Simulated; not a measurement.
Basis-set extrapolation for `CC1(F)C=C1` (PBE0-D4/def2-TZVP geometry, frozen core). Multiplicity 1, RHF reference.

```
                      def2-TZVPP   def2-QZVPP
                 HF  -253.830401  -253.841608
    MP2 correlation    -0.895756    -0.961724
CCSD(T) correlation    -0.961400      not run
```

Energies in hartree. Use E(X) = E(∞) + A·exp(−7.88·√X) for Hartree–Fock and E(X) = E(∞) + B·X^(−2.97) for correlation, with X = 3 and 4, and add CCSD(T) minus MP2 of the smaller set to the MP2 limit.

Problem. What is the CCSD(T) energy at the basis-set limit?

Solution. HF limit: -253.841608 + (-0.011207) × 0.13774 = -253.84315. MP2 limit: -0.961724 + (-0.065968) × 0.74074 = -1.01059. Higher-order term: -0.961400 − (-0.895756) = -0.06564. Total: -254.91938 hartree, 3.47 eV below CCSD(T)/def2-TZVPP.

Wall-clock times of runs on this molecule (10 atoms): PBE0-D4/def2-TZVPP single point, 4 s; PBE0-D4/def2-TZVP vibrational analysis, 3.4 min. They ran on 2 threads of Arm Neoverse V1. The hosts were shared, so the times are rough. The program was a development build.
